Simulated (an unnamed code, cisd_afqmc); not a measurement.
Species: H$_{2}$O, charge 0, singlet. H2O (oxidane, SMILES O).
wB97X-D3(BJ)/def2-SVP geometry:
```
O
H 1 0.9645
H 1 0.9645 2 103.22
```
Charge 0, spin multiplicity 1.

Total energies in cc-pVTZ, 8 correlated electrons, 1 frozen orbitals. Open shells are spin-unrestricted; no spin-orbit coupling. Cores are frozen in correlated methods. No relativity. AFQMC is phaseless with a CISD trial state; ± is one standard error, without the phaseless bias. Outlying blocks are dropped, and bars are widened where a walk drifts. Over all cases where full CI ran beside it in this data, AFQMC minus full CI had a median of +0.1 mEh and passed +0.4 mEh in a tenth of the cases.

```tsv
method	program	energy (Eh)	minus AFQMC/CISD (mEh)
HF	unnamed code	-76.05648	276.4 ± 0.2
MP2	unnamed code	-76.31860	14.3 ± 0.2
CCSD	unnamed code	-76.32445	8.4 ± 0.2
CCSD(T)	unnamed code	-76.33217	0.7 ± 0.2
AFQMC/CISD	cisd_afqmc	-76.3329 ± 0.0002	0.0
```

The unnamed code is a first-principles code.
